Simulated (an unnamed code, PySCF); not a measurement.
Molecule: spiropentane, C5H8 (charge 0, singlet). SMILES: C1CC12CC2
Structure (B3LYP-D3(BJ)/def2-TZVP (unnamed code) minimum search):
```xyz
13

C      0.0000     0.0000     0.0000
C     -0.0042     0.7545     1.2698
C     -0.0040    -0.7717     1.2594
C      0.7672     0.0086    -1.2621
C     -0.7590     0.0085    -1.2671
H     -0.9167     1.2536     1.5717
H      0.9063     1.2537     1.5777
H     -0.9164    -1.2750     1.5546
H      0.9065    -1.2748     1.5605
H      1.2695    -0.9007    -1.5682
H      1.2693     0.9221    -1.5558
H     -1.2591    -0.9009    -1.5764
H     -1.2593     0.9220    -1.5641
```
Charge 0, spin multiplicity 1.


Quantity: enthalpy of formation at 298 K (from the atomisation energy, B3LYP-D3(BJ)/def2-TZVP harmonic zero-point and thermal terms from PySCF, and the atoms' enthalpies of formation in the G2/97 table; no spin-orbit terms, and no core term in the frozen-core levels), in eV. Valence correlation only, unless marked. Open shells are spin-unrestricted. No spin-orbit coupling. Non-relativistic. The coupled-cluster limit lacks core correlation, which all-electron functionals hold. CBS(X,Y): correlation extrapolated as X^-3; Hartree-Fock from the larger set. [CCSD(T)-MP2]/basis is that difference in the basis named.

| level | program | enthalpy of formation at 298 K (eV) | minus last row |
|---|---|---|---|
| HF/6-31G | unnamed code | 18.02 | 15.98 |
| HF/cc-pVDZ | unnamed code | 16.72 | 14.68 |
| PBE-D4/def2-TZVPD | unnamed code + dftd4 | 0.39 | -1.65 |
| B3LYP/def2-TZVPD | unnamed code | 2.34 | 0.30 |
| PBE0-D3(BJ)/def2-TZVPD | unnamed code + dftd3 | 1.13 | -0.91 |
| BHLYP/def2-TZVPD | unnamed code | 3.63 | 1.59 |
| TPSSh/def2-TZVPD | PySCF | 1.69 | -0.35 |
| r2SCANh/def2-TZVPD | unnamed code | 1.96 | -0.08 |
| r2SCAN0/def2-TZVPD | unnamed code | 2.28 | 0.24 |
| B2GP-PLYP-D4/def2-TZVPD | unnamed code + dftd4 | 2.59 | 0.55 |
| RI-MP2/aug-cc-pVTZ | unnamed code | 2.18 | 0.14 |
| RI-MP2/cc-pVTZ | unnamed code | 2.37 | 0.33 |
| SCS-MP2/cc-pVDZ | unnamed code | 5.51 | 3.47 |
| CCSD/cc-pVTZ | unnamed code | 4.06 | 2.02 |
| RI-MP2/CBS(cc-pVTZ,cc-pVQZ)+[CCSD(T)-MP2]/cc-pVTZ | unnamed code | 2.04 | 0.00 |
